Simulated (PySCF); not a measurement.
Donors bound to Al(F)3. Gas-phase values, no solvent. One relaxed conformer stands for each flexible species; it need not be the lowest. Strings in code marks are SMILES.

Calculation: PySCF 2.14.0 with PBE-D3(BJ)/def2-TZVP // B3LYP-D3(BJ)/def2-SVP. All candidates: neutral, multiplicity 1. Excitations are Tamm–Dancoff values on a coarser integration grid. The basis has no diffuse functions, so Rydberg states are missing or too high.

The LUMO is -1.38 eV. The HOMO–LUMO gap is 7.02 eV. The T1 excitation (TDA) is 6.98 eV.

**Question.** Name which member has these values.
(A) `[F][Al]([F])[F]`
(B) [Al(F)3(CH3OH)]
(C) [Al(F)3(H2O)]
(D) `c1ccncc1`

**Answer.** B, [Al(F)3(CH3OH)]. The others give `[F][Al]([F])[F]`: -2.49 eV, 7.11 eV, 6.99 eV; [Al(F)3(H2O)]: -1.81 eV, 6.77 eV, 6.74 eV; `c1ccncc1`: -1.80 eV, 4.04 eV, 3.72 eV
